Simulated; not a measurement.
Zinc-blende CdSe: surface energy of the (110) face (lowest termination tried) by level of theory

No measured value is used here.

| level (code) | value (J/m²) |
|---|---|
| PBE | 0.27 |
| r²SCAN | 0.36 |
| HSE06 | 0.31 |

Computed faces are unreconstructed. Each level is taken at its own relaxed cell. The program's density-functional and Hartree–Fock values are scalar-relativistic unless marked +SOC, with PAW data made under PBE.

The program is an electronic-structure code.
